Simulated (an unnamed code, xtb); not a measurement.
**C3H5Cl2F: which of two isomers lies lower**

Structure I: `C[C@@H](Cl)[C@@H](F)Cl`, a singlet. Structure II: `F[C@H](Cl)CCCl`, a singlet. Both are isolated molecules in the gas phase, relaxed with B3LYP/def2-SVP, each in the lowest conformer that the search found.

I (Å):

```yaml
atoms:
  - { symbol: C, position_ang: [-1.1216, 0.5987, -0.6138] }
  - { symbol: C, position_ang: [-0.3193, -0.6073, -1.0716] }
  - { symbol: C, position_ang: [0.5397, -1.2395, 0.0210] }
  - { symbol: Cl, position_ang: [0.7994, -0.1421, -2.4344] }
  - { symbol: Cl, position_ang: [-0.5241, -2.0633, 1.2332] }
  - { symbol: F, position_ang: [1.2887, -0.3050, 0.6537] }
  - { symbol: H, position_ang: [-1.8134, 0.3011, 0.1890] }
  - { symbol: H, position_ang: [-0.4514, 1.3811, -0.2313] }
  - { symbol: H, position_ang: [-1.7037, 1.0070, -1.4512] }
  - { symbol: H, position_ang: [-0.9682, -1.3921, -1.4824] }
  - { symbol: H, position_ang: [1.2015, -2.0172, -0.3846] }
```

II (Å):

```json
{"atom": "C", "x (Å)": "1.1221", "y (Å)": "0.2471", "z (Å)": "-2.8201"}
{"atom": "C", "x (Å)": "0.2455", "y (Å)": "0.1198", "z (Å)": "-1.5867"}
{"atom": "C", "x (Å)": "0.6645", "y (Å)": "-1.0090", "z (Å)": "-0.6534"}
{"atom": "Cl", "x (Å)": "2.8327", "y (Å)": "0.6614", "z (Å)": "-2.3951"}
{"atom": "Cl", "x (Å)": "-0.4776", "y (Å)": "-1.1448", "z (Å)": "0.7368"}
{"atom": "F", "x (Å)": "1.1175", "y (Å)": "-0.9205", "z (Å)": "-3.5247"}
{"atom": "H", "x (Å)": "0.7804", "y (Å)": "1.0547", "z (Å)": "-3.4838"}
{"atom": "H", "x (Å)": "0.2459", "y (Å)": "1.0807", "z (Å)": "-1.0499"}
{"atom": "H", "x (Å)": "-0.7848", "y (Å)": "-0.0584", "z (Å)": "-1.9382"}
{"atom": "H", "x (Å)": "1.6651", "y (Å)": "-0.8345", "z (Å)": "-0.2386"}
{"atom": "H", "x (Å)": "0.6610", "y (Å)": "-1.9744", "z (Å)": "-1.1754"}
```

Question: Which of the two would you expect CCSD(T)/def2-SVP + ΔMP2/def2-TZVPP electronic energies to favour?

Answer: Structure I; the calculation gives E(II) − E(I) = +4.81 kJ/mol.

How the difference moves with the method:

```
                             level        geometry  E(II) − E(I) (kJ/mol)  departure from the last row (kJ/mol)  job, with rough time for the two
                          GFN2-xTB        GFN2-xTB                   +2.19                                 −2.62                      optimisation
                         HF/STO-3G        GFN2-xTB                   −1.94                                 −6.75              single point, 0.44 s
                r2SCAN-D4/def2-SVP        GFN2-xTB                   +8.09                                 +3.27               single point, 4.6 s
                    B3LYP/def2-SVP  B3LYP/def2-SVP                   +3.21                                 −1.60                optimisation, 34 s
                       HF/def2-SVP  B3LYP/def2-SVP                   −0.46                                 −5.28           part of the CCSD(T) run
                      MP2/def2-SVP  B3LYP/def2-SVP                   +8.33                                 +3.52           part of the CCSD(T) run
                  CCSD(T)/def2-SVP  B3LYP/def2-SVP                   +7.16                                 +2.35                      single point
CCSD(T)/def2-SVP + ΔMP2/def2-TZVPP  B3LYP/def2-SVP                   +4.81                                                      single point, 52 s
```

As drawn, both hold the same kinds of bond in the same numbers. Structure I has 1 methyl group, II 0.

HF/STO-3G, HF/def2-SVP find them nearly level. The largest departure from CCSD(T)/def2-SVP + ΔMP2/def2-TZVPP is that of HF/STO-3G, 6.75 kJ/mol. The last row adds to CCSD(T) the change of the MP2 difference between the two basis sets, here −2.35 kJ/mol.

With thermal terms from frequencies at re-optimised GFN2-xTB minima (ideal gas, soft modes damped towards free rotors, one conformer each, 298.15 K, 1 atm): the zero-point term adds +0.84 kJ/mol; ΔH is +5.27 and ΔG +4.42 kJ/mol.

The correlated steps freeze 14 core orbitals. Codes used: unnamed code, xtb 6.7.1; the last row on 2 threads of Arm Neoverse V1 on a shared host.
